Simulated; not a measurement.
For InSe (R3m, No. 160), PBE (PAW) gives:

```
Quantity                          Result
------------------------------  --------
equilibrium lattice constant a   4.087 Å
c axis length                   27.803 Å
```

**Question.** What does HSE06 (PAW) give for the same quantities?

**Answer.** 
- lattice constant a: 4.043 Å (shrinks by 1.1 %)
- lattice parameter c: 27.410 Å (falls by 1.4 %)

Changes are worked out from the printed values.

Unless a cell is named, each level is at its own relaxed cell (PBE 33.52, HSE06 32.33 Å³/atom).

Caveats: the cell comes from a level without a dispersion term, which matters for the spacing of layers, chains or molecules (PBE, HSE06). The program's density-functional and Hartree–Fock values are scalar-relativistic unless marked +SOC, with PAW data made under PBE.
